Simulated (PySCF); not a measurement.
PySCF was given this input:
```python
from pyscf import gto, scf, dft

mol = gto.Mole()
mol.atom = '''
    C     0.350925   -1.447307    0.170024
    C    -0.956479   -1.133105    0.219030
    C    -1.198458    0.284676    0.045372
    S     0.282462    1.203636   -0.181475
    C     1.196972   -0.291006   -0.044417
    H     0.774670   -2.429034    0.272395
    H    -1.771151   -1.817209    0.367821
    H    -2.144377    0.783945    0.044280
    H     2.263712   -0.275429   -0.120950
'''
mol.basis = 'sto-3g'
mol.charge = 0
mol.spin = 2
mol.verbose = 4
mol.build()

mf = dft.UKS(mol)
mf.xc = 'pbe0'
mf.kernel()
```

Problem. What is the computed dipole moment (PBE0/STO-3G (PySCF))?

Solution. 0.33 D

Problem. Estimate the total energy that PBE0/STO-3G returns for this input.

Solution. -546.2968 Eh

Problem. Give the Mulliken (on the basis functions themselves) charges in atom order at the level PBE0/STO-3G.

Solution. C1 -0.10, C2 -0.10, C3 -0.17, S4 0.20, C5 -0.17, H6 0.09, H7 0.09, H8 0.09, H9 0.09

Problem. What number of basis functions does PBE0/STO-3G give?

Solution. 33

These values belong to the state on which the SCF converged, which isn't shown to be the lowest.
